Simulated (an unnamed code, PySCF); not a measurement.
CHF$_{3}$, triplet, at the geometry of the source list (a higher spin typed on purpose: for a closed-shell molecule this is an excited state) (in this run its highest filled SCF level lies above zero, so its values depend strongly on the basis, on diffuse functions most of all). Base run: B97M-V/cc-pVDZ in PySCF.

The PySCF input:
```python
from pyscf import gto, scf, dft

mol = gto.Mole()
mol.atom = '''
    F     1.091700   -0.611800   -0.382800
    C     0.001200    0.004600    0.058400
    F    -1.060500   -0.691700   -0.331000
    F    -0.056900    1.206900   -0.502900
    H     0.024500    0.092000    1.158400
'''
mol.basis = 'cc-pvdz'
mol.charge = 0
mol.spin = 2
mol.verbose = 4
mol.build()

mf = dft.UKS(mol)
mf.xc = 'b97m_v'
mf.kernel()
```

The same geometry, method and basis name were run in the unnamed code and PySCF, at each program's defaults and at the settings that a row names. The base is PySCF at its defaults. Differences at the defaults can come from grids, fitting, cores and function types together.

| code and settings | ΔE vs base (µEh) | basis functions | E (Eh) | SCF cycles | dipole (D) |
|---|---|---|---|---|---|
| PySCF, defaults (exact integrals, its default grid, spherical functions) | 0.0 | 61 | -337.74296 | 10 | 3.84 |
| unnamed code, defaults (factorised integrals, its default grid, spherical functions) | -14.4 | 61 | -337.74297 | - | - |
| PySCF, density fitting with def2-universal-jkfit | -119 | 61 | -337.74307 | 10 | 3.84 |
| PySCF, fine grid | -12.0 | 61 | -337.74297 | 10 | 3.84 |
| unnamed code, high accuracy | -12.4 | 61 | -337.74297 | - | - |

Open shells are given as the SCF converged; they aren't shown to be the lowest states, and a large step between rows can be another state.
